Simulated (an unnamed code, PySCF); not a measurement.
Molecule: CH₂N (charge 0, doublet). It need not be the lowest isomer of its formula. 
Geometry from a B3LYP-D3(BJ)/def2-TZVP (unnamed code) optimisation:
```
C
N 1 1.2376
H 1 1.0983 2 121.59
H 1 1.0983 3 116.83 2 -180.00
```
Charge 0, spin multiplicity 2.

Wanted: vertical ionisation energy (to the singlet state of charge +1; each state is the SCF solution reached for its spin; the UHF <S^2> is 0.93 for the doublet (pure: 0.75); for the singlet the Hartree-Fock reference is unstable and T1 is 0.039), in eV. Correlated levels leave the core frozen unless marked. Open shells are spin-unrestricted. Spin-orbit coupling is left out. No relativistic terms. Basis-set limits of correlation are two-point, X^-3; Hartree-Fock from the larger set.

```csv
level,program,vertical ionisation energy (eV)
HF/def2-TZVPPD,unnamed code,10.33
M06-2X/def2-TZVPD,PySCF,10.65
MP2/def2-TZVPPD,unnamed code,10.51
"RI-MP2/CBS(aug-cc-pVTZ,aug-cc-pVQZ)",unnamed code,10.56
```

**Question.** What does CCSD(T)/CBS(def2-TZVPPD,def2-QZVPPD) (unnamed code) give?

**Answer.** 10.58 eV
